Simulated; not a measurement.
Input file:

```yaml
crystal:
  periodic: [false, false, false]
  atoms:
    - {symbol: Ge, position_ang: [-0.010810, 0.000000, 0.664351]}
    - {symbol: Al, position_ang: [-0.032709, -0.000001, -1.763111]}
    - {symbol: H, position_ang: [0.827334, -1.053378, -0.340814]}
    - {symbol: H, position_ang: [0.827335, 1.053377, -0.340815]}
basis:
  gaussian: {orbitals: cc-pVDZ}
magnetization: {spin_polarized: false, initial_magnetization: 1}
correlation: {method: ccsd_t, electrons: outside_noble_gas}
```

```sh
$ dft run in.yaml --threads 1 --pin off --events-out ev --progress --plain --max-ram 2393MiB
```

Question: Roughly how long does this take on 1 thread of AMD EPYC 7B13, shared host, and how much host memory?

Answer: 4 s wall and 0.14 GiB.

```
595 factors; integrals over basis functions are off by at most 1.2e-3 eV
mean field evaluation 1: about -63085.2425 eV, gradient 7.1e0 eV
mean field evaluation 2: about -63085.2482 eV, gradient 7.1e0 eV
mean field evaluation 4: about -63085.6799 eV, gradient 1.3e0 eV
mean field evaluation 8: about -63085.7068 eV, gradient 1.8e-2 eV
mean field evaluation 16: about -63085.6738 eV, gradient 1.3e0 eV
mean field evaluation 32: about -63083.2541 eV, gradient 3.2e-4 eV
mean field evaluation 64: about -63082.7469 eV, gradient 9.9e-4 eV
mean field -63085.70681729 eV, -2318.3569645076 hartree, gradient 1.8e-6 eV, S^2 0.750000; 3 other end points of the search recorded, 0 dependent functions left out
determinant -63085.70681729 eV, -2318.3569645076 hartree, with singles and doubles -63090.61713636 eV, -2318.5374154049 hartree
determinant -63083.25412499 eV, -2318.2668297280 hartree, with singles and doubles -63088.37847483 eV, -2318.4551461113 hartree
determinant -63082.81100594 eV, -2318.2505454033 hartree, with singles and doubles -63087.99834012 eV, -2318.4411764182 hartree
determinant -63082.74686359 eV, -2318.2481882152 hartree, with singles and doubles -63087.95386751 eV, -2318.4395420798 hartree
19 core orbitals not correlated: weight in the atoms' cores, before any rotation towards them, 1.000 or more for the frozen orbitals, at most 0.000 for the correlated occupied ones
reference -63085.70681729 eV, -2318.3569645076 hartree; 5, 4 occupied and 31, 32 virtual orbitals, 595 factors
second order -3.91139710 eV of doubles, -0.07507001 eV of singles
cycle   1  -4.91024178 eV  change    7.7e-5 eV  update   1.8e-3
cycle   2  -4.91055394 eV  change   -3.1e-4 eV  update   1.3e-3
cycle   3  -4.91038766 eV  change    1.7e-4 eV  update   6.2e-4
cycle   4  -4.91040520 eV  change   -1.8e-5 eV  update   3.4e-4
cycle   5  -4.91075134 eV  change   -3.5e-4 eV  update   9.2e-5
cycle   6  -4.91082556 eV  change   -7.4e-5 eV  update   2.7e-5
cycle   7  -4.91082576 eV  change   -2.1e-7 eV  update   1.1e-5
perturbative correction -0.19238225 eV, -0.0070699174 hartree
Total energy: -63090.81002531 eV, -2318.5445039432 hartree
```
